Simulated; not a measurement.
Input file:

```yaml
crystal:
  periodic: [false, false, false]
  atoms:
    - {symbol: Al, position_ang: [0.064568, 0.023749, -2.830059]}
    - {symbol: Ga, position_ang: [-0.100306, 0.032123, -0.522165]}
    - {symbol: O, position_ang: [-0.023685, -0.000301, 1.193055]}
    - {symbol: H, position_ang: [0.059423, -0.055571, 2.159169]}
basis:
  gaussian: {orbitals: STO-3G, fitting: {mean_field: def2-universal-jkfit}}
magnetization: {spin_polarized: false, initial_magnetization: 3}
correlation: {method: mp2, electrons: outside_noble_gas}
accuracy: high
frozen_core: true
```

```sh
$ dft run in.yaml --threads 1 --pin off --events-out ev --progress --plain --max-ram 2393MiB
```

Question: How does this run end?

Answer: Refused. The input was made wrong on purpose (unknown input key), so the run isn't a sound calculation of what was asked.
```
Error: YAML parse error: error: line 13 column 1: unknown field `frozen_core`, expected one of crystal, accuracy, basis, kpoints, hamiltonian, magnetization, projection, total_charge, correlation, batch, efield, external_charges, scf, relax, neb, saddle, md, ramp, phonons, dielectric, real_time, elastic, magnetic_configurations, gw, evaluate, workflow, output, checkpoint, execution
  --> <input>:13:1
   |
11 | correlation: {method: mp2, electrons: outside_noble_gas}
12 | accuracy: high
13 | frozen_core: true
   | ^ unknown field `frozen_core`, expected one of crystal, accuracy, basis, kpoints, hamiltonian, magnetization, projection, total_charge, correlation, batch, efield, external_charges, scf, relax, neb, saddle, md, ramp, phonons, dielectric, real_time, elastic, magnetic_configurations, gw, evaluate, workflow, output, checkpoint, execution
```

Time and hardware: the MP2/STO-3G run behind this (4 atoms in its input) lasted 0.07 s of wall time on one thread of Intel Xeon at 2.5 GHz. The host was shared with other jobs. The program was a development build.
